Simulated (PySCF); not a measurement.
Gas-phase reaction: C2H2 (acetylene) + 2 CH2 → C4H6 (cyclic)

Computed with PySCF and rigid-rotor harmonic-oscillator thermochemistry at 1 bar. 'Table' is the NASA 1993 thermochemical table (part measured, part estimated). † marks an energy on the PBE0/def2-TZVP geometry and frequencies; other levels use their own. MP2 and CCSD(T) freeze the core. 6-31G* has spherical d functions here. Open shells (unrestricted): CH2 (multiplicity 3); the rest are closed-shell singlets. B3LYP is the form with VWN-RPA correlation. MP2 isn't extrapolated to the basis-set limit. CCSD(T) isn't extrapolated to the basis-set limit. The table's entry may be an old estimate for CH2, C4H6 (cyclic) (not checked at source).

| level | ΔH°(298 K), kJ |
|---|---|
| table | -849.1 |
| B3LYP/6-31G* | -865.5 |
| BLYP/def2-TZVP† | … |
| CCSD(T)/def2-SVP† | -824.2 |
| CCSD(T)/def2-TZVPP† | -829.1 |
| HF/def2-TZVP† | … |
| M06-2X/def2-TZVP† | -836.3 |
| MP2/def2-TZVPP† | -853.4 |
| PBE/def2-SVP | -911.9 |
| PBE0/def2-SVP† | … |
| LDA/def2-TZVP† | … |
| ωB97X-V/def2-TZVP† | -888.9 |

Task: Fill in the missing entries.

Result: 
- BLYP/def2-TZVP†, ΔH°(298 K), kJ: -805.1
- HF/def2-TZVP†, ΔH°(298 K), kJ: -549.8
- PBE0/def2-SVP†, ΔH°(298 K), kJ: -895.2
- LDA/def2-TZVP†, ΔH°(298 K), kJ: -1041.2
